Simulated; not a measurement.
Debugging a composite energy at a relaxed geometry of H₄NSi, SMILES N[SiH2] (unnamed code's Python interface).

`h4nsi_composite.py`:
```python
"""Relax H4NSi cheaply, then refine its energy."""

import itertools

import dft as az
from ase.data import atomic_numbers, covalent_radii
import numpy as np

SETTINGS = {
    "basis": "def2-SVP",
    "xc": "r2scan",
    "vdw": "d4",
}


def main() -> None:
    h4nsi = (
        az.Crystal.molecule()
        .atom("N", (-0.1416, -0.9006, -0.063))
        .atom("Si", (0.2744, 0.754, 0.1667))
        .atom("H", (0.5548, -1.4072, -0.4385))
        .atom("H", (-0.4118, -1.2704, 0.7958))
        .atom("H", (0.682, 1.2738, -1.1713))
        .atom("H", (-0.9156, 1.4865, 0.6642))
    )

    base = (
        h4nsi.calculation()
        .basis(gaussian=SETTINGS["basis"])
        .functional(SETTINGS["xc"], dispersion=SETTINGS["vdw"])
        .spin("collinear", total=4)
    )
    symbols = [site.symbol for site in h4nsi.cartesian_sites]
    start = np.array([site.position_ang for site in h4nsi.cartesian_sites], dtype=float)
    report = base.relax(force_tolerance=0.01, max_steps=30).run(threads=1).report
    end = np.array(report["positions_ang"])
    # pairs closer than 1.2 times the sum of covalent radii, before or after
    radius = [covalent_radii[atomic_numbers[s]] for s in symbols]
    span = lambda where, i, j: np.linalg.norm(where[i] - where[j])
    bonded = [(i, j) for i, j in itertools.combinations(range(len(symbols)), 2) if min(span(start, i, j), span(end, i, j)) < 1.2 * (radius[i] + radius[j])]
    print("pair        before    after (A)")
    for i, j in bonded:
        print(f"{symbols[i]}{i}-{symbols[j]}{j}".ljust(10), f"{span(start, i, j):8.4f} {span(end, i, j):8.4f}")
    for first, second in list(itertools.combinations(bonded, 2)):
        shared = set(first) & set(second)
        if shared and symbols[(j := shared.pop())] != "H":
            i, k = sorted((set(first) | set(second)) - {j})
            u, v = end[i] - end[j], end[k] - end[j]
            angle = np.degrees(np.arccos(np.clip(u @ v / np.linalg.norm(u) / np.linalg.norm(v), -1, 1)))
            print(f"final angle {symbols[i]}{i}-{symbols[j]}{j}-{symbols[k]}{k}: {angle:.2f} deg")

    minimum = az.Crystal.molecule()
    for symbol, place in zip(symbols, end):
        minimum = minimum.atom(symbol, place.tolist())
    at_minimum = minimum.calculation().spin("collinear", total=4)
    # MP2 extrapolated to the basis limit, plus the small-basis difference CCSD(T) - MP2
    level = lambda method, basis: at_minimum.basis(gaussian=basis).correlation(method).run(threads=1).report
    small, large, cluster = level("mp2", "cc-pVDZ"), level("mp2", "cc-pVTZ"), level("ccsd_t", "cc-pVDZ")
    corr = lambda each: (each["free_energy_ev"] - each["reference_energy_ev"]) / 27.211386246
    mp2_limit = (27 * corr(large) - 8 * corr(small)) / 19
    pieces = {"HF / cc-pVTZ": large["reference_energy_ev"] / 27.211386246, "MP2 correlation, DZ-TZ limit": mp2_limit, "CCSD(T) - MP2 / cc-pVDZ": corr(cluster) - corr(small)}
    for name, value in pieces.items():
        print(f"{name:32s} {value:14.6f} Ha")
    print(f"{'sum':32s} {sum(pieces.values()):14.6f} Ha")
    print("T1 diagnostic", round(cluster["correlation"]["coupled_cluster"]["t1_diagnostic"], 4))


if __name__ == "__main__":
    main()
```

Running `python h4nsi_composite.py` prints:
```text
Traceback (most recent call last):
  File "h4nsi_composite.py", line 69, in <module>
    main()
    ~~~~^^
  File "h4nsi_composite.py", line 35, in main
    report = base.relax(force_tolerance=0.01, max_steps=30).run(threads=1).report
             ~~~~~~~~~~~~~~~~~~~~~~~~~~~~~~~~~~~~~~~~~~~~~~~~~~^^^^^^^^^^^
  ...
dft.GaussianBasisError: a molecule whose nuclei and cores have a total charge of 25 cannot have a net charge of 0 together with 4 unpaired electrons
```
(Library frames cut from the traceback.)

Why does it end like this?

The fault: the count of unpaired electrons doesn't fit the count of electrons. The change:

```diff
--- before
+++ after
@@ -30,3 +30,3 @@
         .functional(SETTINGS["xc"], dispersion=SETTINGS["vdw"])
-        .spin("collinear", total=4)
+        .spin("collinear", total=1)
     )
@@ -34,3 +34,3 @@
     start = np.array([site.position_ang for site in h4nsi.cartesian_sites], dtype=float)
-    report = base.relax(force_tolerance=0.01, max_steps=30).run(threads=1).report
+    report = base.relax(force_tolerance=0.01, max_steps=100).run(threads=1).report
     end = np.array(report["positions_ang"])
@@ -54,3 +54,3 @@
         minimum = minimum.atom(symbol, place.tolist())
-    at_minimum = minimum.calculation().spin("collinear", total=4)
+    at_minimum = minimum.calculation().spin("collinear", total=1)
     # MP2 extrapolated to the basis limit, plus the small-basis difference CCSD(T) - MP2
```

After the fix:

```console
$ python h4nsi_composite.py
pair        before    after (A)
N0-Si1       1.7215   1.7424
N0-H2        0.9395   1.0169
N0-H3        0.9733   1.0169
Si1-H4       1.4922   1.5013
Si1-H5       1.4833   1.5013
final angle Si1-N0-H2: 119.00 deg
final angle Si1-N0-H3: 119.02 deg
final angle N0-Si1-H4: 107.26 deg
final angle N0-Si1-H5: 107.24 deg
final angle H2-N0-H3: 109.91 deg
final angle H4-Si1-H5: 109.89 deg
HF / cc-pVTZ                        -345.726979 Ha
MP2 correlation, DZ-TZ limit          -0.354889 Ha
CCSD(T) - MP2 / cc-pVDZ               -0.038192 Ha
sum                                 -346.120059 Ha
T1 diagnostic 0.0164
```

What to keep in mind:
- Total energies depend on the basis set; only differences at equal settings carry meaning.
- The sum leaves out core correlation, relativity, the Hartree-Fock basis error and zero-point energy; a DZ-TZ extrapolation is rough.
- The species is open-shell (spin multiplicity 2).
- Inner cores stay frozen, so this is valence correlation.
- For Al to Cl the sets with a tight d function, cc-pV(X+d)Z, are usual.
- An extrapolation from small basis sets is rough.
- It ran for 24 s on 1 thread of Arm Neoverse V1, with other jobs on the host, peak memory 0.26 GiB.
